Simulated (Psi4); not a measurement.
# CS2 (carbon disulfide) at SVWN5/cc-pVTZ, part 2 of 2

Psi4 1.11.

### 3 The distorted shape

cs2.py

```python
import psi4

psi4.set_memory('1600 MB')
psi4.set_num_threads(1)
psi4.core.set_output_file('cs2.out', False)

molecule = psi4.geometry("""
0 1
S      1.560553    -0.179400     0.838467
C      0.000000     0.000000     0.000000
S     -1.357000     0.156000    -0.729100
units angstrom
symmetry c1
""")

psi4.set_options({
    'basis': 'cc-pVTZ',
    'puream': True,
    'e_convergence': 1e-09,
    'd_convergence': 1e-08,
    'scf_type': 'pk',
    'dft_radial_points': 99,
    'dft_spherical_points': 590,
})

E, wfn = psi4.gradient("scf", dft_functional={"name": "SVWN5", "x_functionals": {"LDA_X": {}}, "c_functionals": {"LDA_C_VWN": {}}}, return_wfn=True)
psi4.oeprop(wfn, "MAYER_INDICES", "QUADRUPOLE", "WIBERG_LOWDIN_INDICES", title="SCF")
print('gradient / Eh bohr^-1')
print(E.np.round(6))
print(f'energy = {wfn.energy():.10f} Eh')
```

Command:

```bash
$ python cs2.py
```

cs2.out:

```text
gradient() will perform analytic gradient computation.

   => Loading Basis Set <=

    Name: CC-PVTZ
    Role: ORBITAL
    Keyword: BASIS

         ---------------------------------------------------------
                                   SCF
                              RKS Reference
                        1 Threads,   1525 MiB Core
         ---------------------------------------------------------

  ==> Geometry <==

    Molecular point group: c1
    Full point group: C_inf_v

    Geometry (in Angstrom), charge = 0, multiplicity = 1:

       Center              X                  Y                   Z               Mass
    ------------   -----------------  -----------------  -----------------  -----------------
         S           -0.000000125428    -0.000000132140     1.682821942608    31.972071174400
         C           -0.000000125428    -0.000000132140    -0.097778219107    12.000000000000
         S            0.000000172504     0.000000181735    -1.646123080564    31.972071174400

  Running in c1 symmetry.

  Rotational constants: A = ************  B =      0.09508  C =      0.09508 [cm^-1]
  Rotational constants: A = ************  B =   2850.55401  C =   2850.55401 [MHz]
  Nuclear repulsion =  102.034540637971560

  Charge       = 0
  Multiplicity = 1
  Electrons    = 38
  Nalpha       = 19
  Nbeta        = 19

  ==> Algorithm <==

  SCF Algorithm Type is PK.
  DIIS enabled.
  MOM disabled.
  Fractional occupation disabled.
  Guess Type is SAD.
  Energy threshold   = 1.00e-09
  Density threshold  = 1.00e-08
  Integral threshold = 1.00e-12

  ==> Primary Basis <==

  Basis Set: CC-PVTZ
    Blend: CC-PVTZ
    Number of shells: 34
    Number of basis functions: 98
    Number of Cartesian functions: 113
    Spherical Harmonics?: true
    Max angular momentum: 3

  ==> DFT Potential <==

   => LibXC <=

    Version 7.1.2

   => Composite Functional: SVWN5 <=

    Slater exchange
    Vosko, Wilk & Nusair (VWN5)

    Deriv               =              1
    GGA                 =          FALSE
    Meta                =          FALSE

    Exchange Hybrid     =          FALSE
    MP2 Hybrid          =          FALSE

   => Exchange Functionals <=

    1.0000         XC_LDA_X

   => Correlation Functionals <=

    1.0000     XC_LDA_C_VWN

   => LibXC Density Thresholds  <==

    XC_LDA_C_VWN:  1.00E-15
    XC_LDA_X:  1.00E-15

   => Molecular Quadrature <=

    Radial Scheme          =       TREUTLER
    Pruning Scheme         =           NONE
    Nuclear Scheme         =       TREUTLER

    Blocking Scheme        =         OCTREE
    BS radius alpha        =              1
    Pruning alpha          =              1
    Radial Points          =             99
    Spherical Points       =            590
    Total Points           =         161449
    Total Blocks           =           1293
    Max Points             =            255
    Max Functions          =             98
    Weights Tolerance      =       1.00E-15

  ==> Integral Setup <==

  Using in-core PK algorithm.
   Calculation information:
      Number of atoms:                   3
      Number of AO shells:              34
      Number of primitives:            146
      Number of atomic orbitals:       113
      Number of basis functions:        98

      Integral cutoff                 1.00e-12
      Number of threads:                 1

  Performing in-core PK
  Using 23537052 doubles for integral storage.
  We computed 176325 shell quartets total.
  Whereas there are 177310 unique shell quartets.

  ==> DiskJK: Disk-Based J/K Matrices <==

    J tasked:                  Yes
    K tasked:                   No
    wK tasked:                  No
    Memory [MiB]:             1039
    Schwarz Cutoff:          1E-12

  Cached 100.0% of DFT collocation blocks in 0.103 [GiB].

  Minimum eigenvalue in the overlap matrix is 1.0187274885E-03.
  Reciprocal condition number of the overlap matrix is 2.3433547491E-04.
    Using symmetric orthogonalization.

  ==> Pre-Iterations <==

  SCF Guess: Superposition of Atomic Densities via on-the-fly atomic UHF (no occupation information).

   -------------------------
    Irrep   Nso     Nmo
   -------------------------
     A         98      98
   -------------------------
    Total      98      98
   -------------------------

  ==> Iterations <==

                        Total Energy        Delta E     RMS |[F,P]|

   @RKS iter SAD:  -831.13999113233604   -8.31140e+02   0.00000e+00
   @RKS iter   1:  -831.22422466063006   -8.42335e-02   6.73708e-03 DIIS/ADIIS
   @RKS iter   2:  -830.26149908640252    9.62726e-01   1.29815e-02 DIIS/ADIIS
   @RKS iter   3:  -831.32767761457683   -1.06618e+00   4.55730e-03 DIIS/ADIIS
   @RKS iter   4:  -831.32688888734310    7.88727e-04   3.94970e-03 DIIS/ADIIS
   @RKS iter   5:  -831.43199725369095   -1.05108e-01   1.32494e-03 DIIS/ADIIS
   @RKS iter   6:  -831.44370800126615   -1.17107e-02   2.48342e-04 DIIS/ADIIS
   @RKS iter   7:  -831.44397903732386   -2.71036e-04   4.22236e-05 DIIS
   @RKS iter   8:  -831.44399110891266   -1.20716e-05   1.01054e-05 DIIS
   @RKS iter   9:  -831.44399170061001   -5.91697e-07   3.14258e-06 DIIS
   @RKS iter  10:  -831.44399175086483   -5.02548e-08   6.86286e-07 DIIS
   @RKS iter  11:  -831.44399175448962   -3.62479e-09   5.67538e-08 DIIS
   @RKS iter  12:  -831.44399175450644   -1.68257e-11   9.56427e-09 DIIS
  Energy and wave function converged.

  ==> Post-Iterations <==

   Electrons on quadrature grid:
      Ntotal   =   37.9999999868 ; deviation = -1.318e-08

    Orbital Energies [Eh]
    ---------------------

    Doubly Occupied:

       1A    -87.801764     2A    -87.784974     3A     -9.928946
       4A     -7.701755     5A     -7.678110     6A     -5.757005
       7A     -5.753290     8A     -5.753290     9A     -5.736944
      10A     -5.728833    11A     -5.728833    12A     -0.779115
      13A     -0.674577    14A     -0.478424    15A     -0.389492
      16A     -0.349101    17A     -0.349101    18A     -0.250466
      19A     -0.250466

    Virtual:

      20A     -0.126267    21A     -0.126267    22A     -0.049645
      23A      0.063509    24A      0.159759    25A      0.195220
      26A      0.217493    27A      0.217493    28A      0.219120
      29A      0.253001    30A      0.253001    31A      0.267439
      32A      0.267439    33A      0.314546    34A      0.314546
      35A      0.314976    36A      0.314976    37A      0.335825
      38A      0.335825    39A      0.447890    40A      0.524618
      41A      0.551236    42A      0.551236    43A      0.647996
      44A      0.665334    45A      0.665334    46A      0.758669
      47A      0.893809    48A      1.015701    49A      1.015701
      50A      1.213559    51A      1.410355    52A      1.410355
      53A      1.437219    54A      1.437219    55A      1.443528
      56A      1.443528    57A      1.479358    58A      1.485015
      59A      1.485015    60A      1.504319    61A      1.504319
      62A      1.543065    63A      1.543065    64A      1.582891
      65A      1.582891    66A      1.721525    67A      1.721525
      68A      1.725604    69A      1.758799    70A      1.760132
      71A      1.760132    72A      1.784495    73A      1.784495
      74A      1.820063    75A      1.820063    76A      1.921419
      77A      2.088938    78A      2.088938    79A      2.148466
      80A      2.429808    81A      2.478875    82A      2.478875
      83A      2.574358    84A      2.574358    85A      2.848118
      86A      2.848118    87A      2.887890    88A      2.887890
      89A      3.002093    90A      3.092841    91A      3.092841
      92A      3.439519    93A      3.545454    94A      3.545454
      95A      3.585840    96A      3.760342    97A      4.752206
      98A      7.557163

    Final Occupation by Irrep:
              A
    DOCC [    19 ]
    NA   [    19 ]
    NB   [    19 ]

  @RKS Final Energy:  -831.44399175450644

   => Energetics <=

    Nuclear Repulsion Energy =            102.0345406379715598
    One-Electron Energy =               -1352.9209060960806710
    Two-Electron Energy =                 472.9043703817670803
    DFT Exchange-Correlation Energy =     -53.4619966781643257
    Empirical Dispersion Energy =           0.0000000000000000
    VV10 Nonlocal Energy =                  0.0000000000000000
    Total Energy =                       -831.4439917545064418

Computation Completed

Properties will be evaluated at   0.000000,   0.000000,   0.000000 [a0]

Properties computed using the SCF density matrix

 Multipole Moments:

 ------------------------------------------------------------------------------------
     Multipole            Electronic (a.u.)      Nuclear  (a.u.)        Total (a.u.)
 ------------------------------------------------------------------------------------

 L = 1.  Multiply by 2.5417464519 to convert [e a0] to [Debye]
 Dipole X            :          0.0000001            0.0000000            0.0000001
 Dipole Y            :          0.0000001            0.0000000            0.0000001
 Dipole Z            :         -0.4599816            0.0009684           -0.4590132
 Magnitude           :                                                    0.4590132

 ------------------------------------------------------------------------------------

	total time  =          8 seconds =       0.13 minutes

         ------------------------------------------------------------
                                   SCF GRAD
         ------------------------------------------------------------

  ==> Geometry <==

    Molecular point group: c1
    Full point group: C_inf_v

    Geometry (in Angstrom), charge = 0, multiplicity = 1:

       Center              X                  Y                   Z               Mass
    ------------   -----------------  -----------------  -----------------  -----------------
         S           -0.000000125428    -0.000000132140     1.682821942608    31.972071174400
         C           -0.000000125428    -0.000000132140    -0.097778219107    12.000000000000
         S            0.000000172504     0.000000181735    -1.646123080564    31.972071174400

  Nuclear repulsion =  102.034540637971560

  ==> Basis Set <==

  Basis Set: CC-PVTZ
    Blend: CC-PVTZ
    Number of shells: 34
    Number of basis functions: 98
    Number of Cartesian functions: 113
    Spherical Harmonics?: true
    Max angular momentum: 3

  ==> DirectJKGrad: Integral-Direct SCF Gradients <==

    Gradient:                    1
    J tasked:                  Yes
    K tasked:                   No
    wK tasked:                  No
    Integrals threads:           1
    Schwarz Cutoff:          1E-12

  ==> DFT Potential <==

   => LibXC <=

    Version 7.1.2

   => Composite Functional: SVWN5 <=

    Slater exchange
    Vosko, Wilk & Nusair (VWN5)

    Deriv               =              1
    GGA                 =          FALSE
    Meta                =          FALSE

    Exchange Hybrid     =          FALSE
    MP2 Hybrid          =          FALSE

   => Exchange Functionals <=

    1.0000         XC_LDA_X

   => Correlation Functionals <=

    1.0000     XC_LDA_C_VWN

   => LibXC Density Thresholds  <==

    XC_LDA_C_VWN:  1.00E-15
    XC_LDA_X:  1.00E-15

   => Molecular Quadrature <=

    Radial Scheme          =       TREUTLER
    Pruning Scheme         =           NONE
    Nuclear Scheme         =       TREUTLER

    Blocking Scheme        =         OCTREE
    BS radius alpha        =              1
    Pruning alpha          =              1
    Radial Points          =             99
    Spherical Points       =            590
    Total Points           =         161449
    Total Blocks           =           1293
    Max Points             =            255
    Max Functions          =             98
    Weights Tolerance      =       1.00E-15

  -Total Gradient:
     Atom            X                  Y                   Z
    ------   -----------------  -----------------  -----------------
       1        0.000000005513     0.000000005808     0.119108227835
       2       -0.000000013039    -0.000000013737    -0.112927202539
       3        0.000000007530     0.000000007933    -0.006180616203

	total time  =         17 seconds =       0.28 minutes

Properties will be evaluated at   0.000000,   0.000000,   0.000000 [a0]

Properties computed using the SCF density matrix

 Multipole Moments:

 ------------------------------------------------------------------------------------
     Multipole            Electronic (a.u.)      Nuclear  (a.u.)        Total (a.u.)
 ------------------------------------------------------------------------------------

 L = 1.  Multiply by 2.5417464519 to convert [e a0] to [Debye]
 Dipole X            :          0.0000001            0.0000000            0.0000001
 Dipole Y            :          0.0000001            0.0000000            0.0000001
 Dipole Z            :         -0.4599816            0.0009684           -0.4590132
 Magnitude           :                                                    0.4590132

 L = 2.  Multiply by 1.3450342976 to convert [e a0^2] to [Debye ang]
 Quadrupole XX       :        -23.6833161            0.0000000          -23.6833161
 Quadrupole XY       :         -0.0000000            0.0000000           -0.0000000
 Quadrupole XZ       :          0.0000278           -0.0000280           -0.0000002
 Quadrupole YY       :        -23.6833161            0.0000000          -23.6833161
 Quadrupole YZ       :          0.0000293           -0.0000295           -0.0000002
 Quadrupole ZZ       :       -337.4088929          316.8360765          -20.5728165
 Traceless XX        :        104.5751923         -105.6120255           -1.0368332
 Traceless YY        :        104.5751923         -105.6120255           -1.0368332
 Traceless ZZ        :       -209.1503845          211.2240510            2.0736665

 ------------------------------------------------------------------------------------

  Mayer Bond Indices:

  Irrep: 1 Size: 3 x 3

                 1                   2                   3

    1     0.00000000000000     1.84901280061042     0.43676334045630
    2     1.84901280061042     0.00000000000000     2.12911851664638
    3     0.43676334045630     2.12911851664638     0.00000000000000

  Atomic Valences:

 #  #
 Irrep: 1
      1:    2.285776141066726
      2:    3.978131317256806
      3:    2.565881857102686

  Wiberg Bond Indices using Orthogonal Lowdin Orbitals:

  Irrep: 1 Size: 3 x 3

                 1                   2                   3

    1     0.00000000000000     2.36174466553151     0.53290784167497
    2     2.36174466553151     0.00000000000000     2.88105763760904
    3     0.53290784167497     2.88105763760904     0.00000000000000

  Atomic Valences:

 #  #
 Irrep: 1
      1:    2.894652507206477
      2:    5.242802303140550
      3:    3.413965479284011
```

Standard output:

```text
gradient / Eh bohr^-1
[[ 0.        0.        0.119108]
 [-0.       -0.       -0.112927]
 [ 0.        0.       -0.006181]]
energy = -831.4439917545 Eh
```

Run time: 26 s. Hardware: 1 thread of Intel Xeon 6975P-C (Granite Rapids), shared host; peak memory 0.68 GiB.

### 4 Summary of results

This closing draws on all 2 parts.

Level: SVWN5/cc-pVTZ.

```
                                                         quantity          value
                                        first shape: total energy  -831.47525 Eh
                                       first shape: dipole moment         0.00 D
                                         first shape: HOMO energy       -6.91 eV
                                         first shape: LUMO energy       -2.89 eV
                                       first shape: HOMO–LUMO gap        4.03 eV
                            first shape: largest force on an atom     0.356 eV/Å
                                    distorted shape: total energy  -831.44399 Eh
                                   distorted shape: dipole moment         1.17 D
                                     distorted shape: HOMO energy       -6.82 eV
                                     distorted shape: LUMO energy       -3.44 eV
                                   distorted shape: HOMO–LUMO gap        3.38 eV
                        distorted shape: largest force on an atom     6.125 eV/Å
energy change with the S1–C2 bond stretched from 1.548 to 1.781 Å       0.850 eV
```

What this shows: With the S1–C2 bond stretched from 1.548 to 1.781 Å the energy rises by 0.85 eV (82.1 kJ/mol). The first shape isn't relaxed at this level, so the change isn't measured from a minimum. The largest force (first shape) is 0.36 eV/Å: the shape isn't a stationary point for this species at this level.
